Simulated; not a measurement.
```yaml
crystal:
  periodic: [false, false, false]
  atoms:
    - {symbol: C, position_ang: [-0.044888, -1.180310, -2.776785]}
    - {symbol: C, position_ang: [0.333556, -0.038163, 0.115477]}
    - {symbol: C, position_ang: [-1.031362, 0.541667, 2.065420]}
    - {symbol: C, position_ang: [-0.332116, 2.416737, 3.519215]}
    - {symbol: S, position_ang: [2.398190, 1.579764, 1.089227]}
    - {symbol: H, position_ang: [-2.588984, -2.804390, -2.490102]}
    - {symbol: H, position_ang: [1.293973, -2.186353, -3.669254]}
    - {symbol: H, position_ang: [-0.691060, 0.820823, -3.737655]}
    - {symbol: H, position_ang: [-0.002467, 1.450336, 5.538933]}
basis:
  gaussian: {orbitals: aug-pcseg-2, nuclear_model: gaussian}
hamiltonian: {xc: {name: B3LYP}}
scf: {lower_state_search: off}
output: {forces: true}
```

```sh
$ dft run in.yaml --threads 2 --pin off --events-out ev --progress --plain --max-ram 4352MiB
```

Output, abridged:

```
Functional definition: B3LYP
1383 factors; their error is unknown
mean field evaluation 1: about -15004.7315 eV, gradient 3.6e1 eV
mean field evaluation 2: about -14835.4401 eV, gradient 1.7e2 eV
mean field evaluation 4: about -14999.8217 eV, gradient 4.2e1 eV
mean field evaluation 8: about -15010.3562 eV, gradient 6.8e-1 eV
mean field evaluation 16: about -15010.3619 eV, gradient 4.4e-6 eV
mean field -15010.36192815 eV, -551.6206264707 hartree, gradient 4.4e-6 eV, S^2 0.000000; 0 other end points of the search recorded, 0 dependent functions left out
reference -15010.36240423 eV, -551.6206439666 hartree; 22, 22 occupied and 304, 304 virtual orbitals, 1383 factors
Total energy: -15010.36240423 eV, -551.6206439666 hartree
Atom 0 at    -0.044888    -1.180310    -2.776785 Å, force     1.017097    -0.211503    -1.671408 eV/Å
Atom 1 at     0.333556    -0.038163     0.115477 Å, force     1.083759     2.231126     2.392104 eV/Å
Atom 2 at    -1.031362     0.541667     2.065420 Å, force     2.067185     1.442313     0.020302 eV/Å
Atom 3 at    -0.332116     2.416737     3.519215 Å, force    -0.173941    -2.903110     0.304765 eV/Å
Atom 4 at     2.398190     1.579764     1.089227 Å, force    -2.700811    -1.842824    -0.814286 eV/Å
Atom 5 at    -2.588984    -2.804390    -2.490102 Å, force     0.625555     0.369274    -0.062059 eV/Å
Atom 6 at     1.293973    -2.186353    -3.669254 Å, force    -2.380231     1.999208     1.418261 eV/Å
Atom 7 at    -0.691060     0.820823    -3.737655 Å, force     0.805460    -1.972538     0.757384 eV/Å
Atom 8 at    -0.002467     1.450336     5.538933 Å, force    -0.344073     0.888055    -2.345064 eV/Å
Dipole moment:    -0.260080    -0.032189     0.213019 e Å
Checks for a lower state left out: stability, starts, cluster_reference, orbital_swaps, neighbouring_geometries, increment
```

In this input the coordinates are in bohr but typed as ångström. Self-consistency was reached. The result belongs to that input, not to the molecule as meant.
